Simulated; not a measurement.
Ideal-gas functions of `[BH3-][NH3+]` at 400 K and 1 bar, from a frequency run at PBE0-D4/def2-TZVP.

Molar mass 30.87 g/mol, point group C3v (symmetry number 3), electronic degeneracy 1, moments of inertia 6.853, 27.987, 27.987 u Å². Harmonic wavenumbers (cm⁻¹, unscaled): 273, 653, 653, 697, 1071, 1071, 1178, 1178, 1183, 1328, 1665, 1665, 2443, 2502, 2502, 3485, 3592, 3592.

Use S(trans) = R[1.5 ln M + 2.5 ln T − 1.1517]; rotational temperatures θ = 24.2544 K / I; S(rot) = R[ln(√π/σ · √(T³/θAθBθC)) + 1.5]; for each mode x = 1.438777 ν̃/T, S = R[x/(eˣ − 1) − ln(1 − e⁻ˣ)] and H = RT x/(eˣ − 1); 1 cm⁻¹ = 0.0119627 kJ/mol; R = 8.31446 J/(mol·K).

Q: By hand: the entropy, in J/(mol·K).

A: Translation 157.7. Rotation: θ = 3.5392, 0.8666, 0.8666 K, giving 78.8. Vibration, mode by mode: 8.79, 2.90, 2.90, 2.56, 0.87, 0.87, 0.64, 0.64, 0.63, 0.41, 0.15, 0.15, 0.01, 0.01, 0.01, 0.00, 0.00, 0.00, in all 21.5. Electronic 0.0. Sum 258.0 J/(mol·K).

Q: By hand: H − E and G − E in kJ/mol, counted from the electronic energy.

A: Zero-point energy ½ × 30731 × 0.0119627 = 183.8; thermal vibration 5.8; translation, rotation and pV give 4 RT = 13.3. H − E = 202.9 kJ/mol, and G − E = 202.9 − 400 × 258.0/1000 = 99.7 kJ/mol.

Vibration gives 8 % of the entropy.

Wall-clock times of runs on this molecule (8 atoms): PBE0-D4/def2-TZVP relaxation, 5.5 s; PBE0-D4/def2-TZVP vibrational analysis, 32 s. They ran on 2 threads (processor not recorded). The program was a development build.
